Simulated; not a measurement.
System: antifluorite Na2Se. Method: rVV10 (PAW).

Settings: plane-wave cutoff 520 eV, 8×8×8 k mesh, Fermi–Dirac smearing 0.01 eV, scalar-relativistic PAW data made under PBE.

Computed at the level's own relaxed cell.

Estimate the bulk modulus, pressure derivative B′ of the bulk modulus, volume per atom and lattice constant a that the calculation returns.


* **bulk modulus**: 25.3 GPa
* **pressure derivative B′ of the bulk modulus**: 4.3
* **volume per atom**: 26.35 Å³/atom
* **lattice constant a**: 6.812 Å

Static lattice: no zero-point or thermal effects.
